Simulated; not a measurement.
Reactions of C$_{3}$H$_{4}$N$_{2}$O (`CN=C(O)C#N`).

Gas-phase electronic energies from the program, PBE0-D4/def2-TZVP geometries. CCSD(T)/CBS is the MP2 limit (def2-TZVPP, def2-QZVPP) plus CCSD(T) − MP2 in def2-TZVPP, frozen cores. This one scheme is used for every species. Double bonds are as drawn, so ΔE can hold a change between cis and trans. Each species was taken in one conformer, which may not be the lowest.

(1) Order these by ΔE at CCSD(T)/CBS, lowest first. (An estimate is asked.)
A. `C/N=C(/O)C#N` + H₂ → `C/N=C/O` + `C#N`
B. `C/N=C(/O)C#N` + H–F → `C/N=C(/O)F` + `C#N`
C. `C/N=C(/O)C#N` + `OC(O)O` → `N#COC(O)O` + `C/N=C/O`

Largest T1 diagnostic: 0.014, for `C#N`.

Results:

(1) A (-0.49 eV), B (+0.28 eV), C (+0.65 eV).

Wall times of runs on species here: PBE0-D4/def2-TZVP vibrational analysis (7 runs), 0.15 to 86 s each. They ran on 2 to 4 threads of Arm Neoverse V2 or Intel Xeon 6975P-C (where recorded). Some shared hosts; development build.
